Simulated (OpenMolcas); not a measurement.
# singlet [AlF2]+ at 6 levels

We compute a comparison of 6 runs (UHF/STO-3G, M06-2X/STO-3G, PBE/STO-3G, PBE0/STO-3G, SVWN5/STO-3G, ACPF/STO-3G) of singlet [AlF2]+. 

Program for the calculation: OpenMolcas 26.06.

1 further run of the same task is left out (for a known fault of the program).

### 1 The structure to begin with

[AlF2]+: 3 atoms, total charge +1, spin state singlet. SMILES of the parent species: `[F][Al][F]`. The shape is that of a PBE0-D4/def2-TZVP optimisation. That shape belongs to the parent species and isn't relaxed for this state.

Bond lengths: F1–Al2 1.647 Å, Al2–F3 1.647 Å. Angles: F1–Al2–F3 119.7°.

### 2 A single-point energy at UHF/STO-3G (run 1)

The input, step1.inp:

```
>>> EXPORT MOLCAS_PRINT=2
&GATEWAY
BasLib=$CurrDir
Coord
3
angstrom
F        0.533000      -1.361200       0.136400
Al       0.388700       0.275400       0.245200
F       -0.932500       1.021000      -0.394800
Basis=STO-3G
Group=NoSym
&SEWARD
&SCF
UHF
Charge=1
Scramble=0.25
PrOrbitals=1 1
```

The basis set STO-3G is read from a file made from the Basis Set Exchange's data (not shown).

Command:

```console
$ export MOLCAS_MEM=1860
$ pymolcas step1.inp > step1.log
```

The program printed:

```text
--- Start Module: gateway ---
[...]
--- Stop Module: gateway /rc=_RC_ALL_IS_WELL_ ---
--- Start Module: seward ---
[...]
      Basis functions           19
--- Stop Module: seward /rc=_RC_ALL_IS_WELL_ ---
--- Start Module: scf ---
[...]
       Convergence after  19 Iterations
[...]
::    Total SCF energy                               -434.9286250610
[...]
      Total spin, S                                     0.0000002948
[...]
      Total electronic charge=   30.000000
      Total            charge=    1.000000
[...]
      Dipole Moment (debye):
      Origin of the operator (angstrom)=    0.0446    0.0149    0.0263
                   X=  3.6227E+00               Y=  2.7426E+00               Z=  2.3049E+00           Total=  5.0950E+00
      Center of Charge (angstrom)
[...]
--- Stop Module: scf /rc=_RC_ALL_IS_WELL_ ---
[...]
```

It took 1.9 s on 1 thread of Intel Xeon Platinum 8488C (Sapphire Rapids), shared host; peak memory 0.37 GiB.

### 3 A single-point energy at M06-2X/STO-3G (run 2)

The input, calc.inp:

```
&GATEWAY
  BASLIB
  $CurrDir
  COORD
  3
  angstrom
  F        0.533000      -1.361200       0.136400
  Al       0.388700       0.275400       0.245200
  F       -0.932500       1.021000      -0.394800
  BASIS
  STO-3G
  GROUP
  NoSym

&SEWARD
  GRIDINPUT
  Grid=UltraFine
  End of Grid

&SCF
  CHARGE
  1
  KSDFT
  M062X
  THRESHOLDS
  1e-10 1e-07 1e-07 1e-05
  PRORBITALS
  1 1
```

The basis set STO-3G is read from a file made from the Basis Set Exchange's data (not shown).

Command:

```console
$ export MOLCAS_MEM=1860
$ pymolcas calc.inp > calc.log
```

The program printed:

```text
--- Start Module: gateway ---
[...]
--- Stop Module: gateway /rc=_RC_ALL_IS_WELL_ ---
--- Start Module: seward ---
[...]
      Basis functions           19
--- Stop Module: seward /rc=_RC_ALL_IS_WELL_ ---
--- Start Module: scf ---
[...]
       Convergence after  15 Iterations
[...]
::    Total KS-DFT energy                            -436.1247818702
[...]
      Total spin, S                                     0.0000000000
[...]
      Total electronic charge=   30.000000
      Total            charge=    1.000000
[...]
      Dipole Moment (debye):
      Origin of the operator (angstrom)=    0.0446    0.0149    0.0263
                   X=  2.9590E+00               Y=  2.2401E+00               Z=  1.8826E+00           Total=  4.1615E+00
      Center of Charge (angstrom)
[...]
--- Stop Module: scf /rc=_RC_ALL_IS_WELL_ ---
[...]
```

It took 4.2 s on 1 thread of Intel Xeon Platinum 8488C (Sapphire Rapids), shared host; peak memory 0.37 GiB.

Runs 3 to 5 aren't shown in full; the table further down has their settings and results.

### 4 The energy at ACPF/STO-3G (run 6)

The input, calc.inp:

```
>>> EXPORT MOLCAS_PRINT=2

&GATEWAY
  BasLib=$CurrDir
  Coord
  3
  angstrom
  F        0.533000      -1.361200       0.136400
  Al       0.388700       0.275400       0.245200
  F       -0.932500       1.021000      -0.394800
  Basis=STO-3G
  Group=NoSym

&SEWARD

&SCF
  Charge=1
  Thresholds=1e-10 1e-07 1e-07 1e-05
  PrOrbitals=1 1

&MOTRA
  Frozen=7

&GUGA
  Electrons=16
  Spin=1
  Inactive=8
  Active=0
  CIAll=1

&CPF
  ACPF
```

The basis set STO-3G is read from a file made from the Basis Set Exchange's data (not shown).

Command:

```console
$ export MOLCAS_MEM=1860
$ pymolcas calc.inp > calc.log
```

The program printed:

```text
--- Start Module: gateway ---
[...]
--- Stop Module: gateway /rc=_RC_ALL_IS_WELL_ ---
[...]
      Basis functions           19
[...]
       Convergence after  15 Iterations
[...]
::    Total SCF energy                               -434.9286250657
[...]
      Total spin, S                                     0.0000000000
[...]
      *** WARNING: Default frozen orbitals is overwritten by user input.
      *** Default values:   4
[...]
--- Start Module: guga ---
[...]
--- Stop Module: guga /rc=_RC_ALL_IS_WELL_ ---
--- Start Module: cpf ---
[...]
      Active orbitals                            0       0
[...]
      Spin quantum number                      0.0
[...]
     FINAL ACPF ENERGY        -435.03669323
     FINAL CORRELATION ENERGY   -0.10806816  REFERENCE ENERGY    -434.92862507
[...]
      Title:  ACPF natural orbitals
[...]
      Total electronic charge=   30.000000
      Total            charge=    1.000000
[...]
      Dipole Moment (debye):
      Origin of the operator (angstrom)=    0.0446    0.0149    0.0263
                   X=  2.1155E+00               Y=  1.6015E+00               Z=  1.3460E+00           Total=  2.9752E+00
      Quadrupole Moment (debye*angstrom):
[...]
--- Stop Module: cpf /rc=_RC_ALL_IS_WELL_ ---
[...]
```

Run time: 1.8 s. Hardware: 1 thread of Intel Xeon Platinum 8488C (Sapphire Rapids), shared host; peak memory 0.36 GiB.

### 5 All runs side by side

```tsv
run	level	scramble	integration grid	energy (Eh)	HOMO energy (eV)	LUMO energy (eV)	HOMO–LUMO gap (eV)	wall time
1	UHF/STO-3G	0.25	–	-434.928625	-19.12	-4.43	14.69	1.9 s
2	M06-2X/STO-3G	–	UltraFine	-436.124782	-15.78	-7.18	8.60	4.2 s
3	PBE/STO-3G	–	UltraFine	-435.790276	-11.76	-9.08	2.69	3.6 s
4	PBE0/STO-3G	–	UltraFine	-435.844886	-13.74	-8.21	5.53	3.6 s
5	SVWN5/STO-3G	–	UltraFine	-433.753568	-11.88	-9.24	2.64	3 s
6	ACPF/STO-3G	–	–	-435.036693	-19.12	-4.43	14.69	1.8 s
```

### 6 Summary of results

```
                                          quantity          value
                               run 6: total energy  -435.03669 Eh
        run 6: HOMO energy (Hartree–Fock orbitals)      -19.12 eV
        run 6: LUMO energy (Hartree–Fock orbitals)       -4.43 eV
      run 6: HOMO–LUMO gap (Hartree–Fock orbitals)       14.69 eV
run 6: correlation energy (7 core orbitals frozen)     -108.1 mEh
```

In words: Over runs 1, 2, 3, 4, 5 the HOMO–LUMO gap runs from 2.64 eV (SVWN5/STO-3G) to 14.69 eV (UHF/STO-3G). Totals of different functionals can't be ranked against each other. In runs 1, 2, 3, 4, 5, 6 the basis is minimal, so the values are rough. All runs together took 18 s, the longest 4.2 s.
